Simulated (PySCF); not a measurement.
Compound: C3H7F.
Geometry (GFN2-xTB, Å), atoms numbered from 1 in this order:
```xyz
11
C3H7F angstrom
C     -1.2306    0.0018    0.4400
C     -0.0145   -0.5316   -0.3054
C      1.1643    0.4215   -0.1754
F      2.2554   -0.0688   -0.8535
H     -1.0100    0.1198    1.4984
H     -2.0662   -0.6852    0.3381
H     -1.5294    0.9691    0.0428
H      0.2742   -1.5059    0.0939
H     -0.2484   -0.6601   -1.3640
H      1.4717    0.5408    0.8691
H      0.9389    1.4013   -0.6100
```

Computed, not measured: CAM-B3LYP/def2-SVPD in PySCF (dipole) on a GFN2-xTB geometry, gas phase.

Take the most abundant isotopes and a rigid rotor. The values belong to one conformer with, in the numbering `[CH3:1][CH2:2][CH2:3][F:4]`, C1–C2–C3–F4 180°.

(1) Give the principal moments of inertia and the rotational constants in cm⁻¹.

(2) Classify the top.

(3) What does the inertial defect say?

(4) Give the other two planar moments, Paa and Pbb, and the rms extents of the mass along the axes.

(5) Where do the levels up to J = 3 lie, in MHz?

(6) Which types of transition are allowed, and where do some lines up to J = 2 fall?

(7) Estimate the classical rotational partition function at 25 K, 50 K and 100 K.

Answers

(1) Ia = 18.55, Ib = 133.76, Ic = 142.80 u·Å²; 505379 MHz·u·Å²/I gives 27249, 3778 and 3539 MHz, that is A = 0.90893, B = 0.12603, C = 0.11805 cm⁻¹.

(2) A near-prolate asymmetric top. Ray's parameter κ = (2B − A − C)/(A − C) = -0.980; −1 is the prolate and +1 the oblate limit.

(3) Not planar: Δ = Ic − Ia − Ib = -9.51 u·Å². For a rigid frame Δ = −2 Σ m c², so Σ m c² = 4.75 u·Å² lies off the ab plane, practically all of it from hydrogen. The atom farthest from that plane is 0.90 Å away.

(4) Paa = Σ m a² = (Ib + Ic − Ia)/2 = 129.01 and Pbb = Σ m b² = (Ia + Ic − Ib)/2 = 13.79 u·Å². With the mass M = 62.05 u, the rms extents √(P/M) along a, b and c are 1.44, 0.47, 0.28 Å.

(5) Above 0(0,0):
J = 1: 1(0,1) 7317, 1(1,1) 30788, 1(1,0) 31027
J = 2: 2(0,2) 21950, 2(1,2) 45183, 2(1,1) 45901, 2(2,1) 116313, 2(2,0) 116315
J = 3: 3(0,3) 43894, 3(1,3) 66775, 3(1,2) 68210, 3(2,2) 138265, 3(2,1) 138274, 3(3,1) 256218, 3(3,0) 256218
The levels of one J sum to (2J + 1)J(J + 1)(A + B + C)/3.

(6) The dipole components are |μa| = 1.93 D, |μb| = 0.62 D, |μc| = 0.00 D; the mirror of this Cs structure is the ab plane, so μc vanishes by symmetry and there are no c-type lines. The squared components, which scale the intensities, stand as 1.00 : 0.10 (a : b). Some lines, for components of 0.1 D or more:

| type | branch | J(Ka,Kc) | MHz | lower level (cm⁻¹) |
| --- | --- | --- | --- | --- |
| a | Q | 2(1,1) ← 2(1,2) | 717 | 1.507 |
| a | R | 1(0,1) ← 0(0,0) | 7317 | 0.000 |
| a | R | 2(1,2) ← 1(1,1) | 14395 | 1.027 |
| a | R | 2(0,2) ← 1(0,1) | 14633 | 0.244 |
| a | R | 2(1,1) ← 1(1,0) | 14874 | 1.035 |
| b | Q | 1(1,0) ← 1(0,1) | 23710 | 0.244 |
| b | Q | 2(1,1) ← 2(0,2) | 23951 | 0.732 |
| b | R | 1(1,1) ← 0(0,0) | 30788 | 0.000 |
| b | R | 2(1,2) ← 1(0,1) | 37866 | 0.244 |
| b | Q | 2(2,0) ← 2(1,1) | 70414 | 1.531 |
| b | Q | 2(2,1) ← 2(1,2) | 71130 | 1.507 |
| b | R | 2(2,1) ← 1(1,0) | 85286 | 1.035 |
| b | R | 2(2,0) ← 1(1,1) | 85527 | 1.027 |

(7) Point group Cs, symmetry number σ = 1; q = (√π/σ)·√((kT/h)³/(ABC)), k/h = 20836.6 MHz/K: 1100 at 25 K, 3120 at 50 K, 8830 at 100 K.

No frequency check. No vibrational averaging or centrifugal distortion is included, and the geometry carries the error of its method. A rigid rotor knows nothing of internal rotation, which can split or shift real lines.

Timing: the TDDFT CAM-B3LYP/def2-SVPD run behind this (11 atoms in its input) took 11 s (wall time) on one thread (processor not recorded).
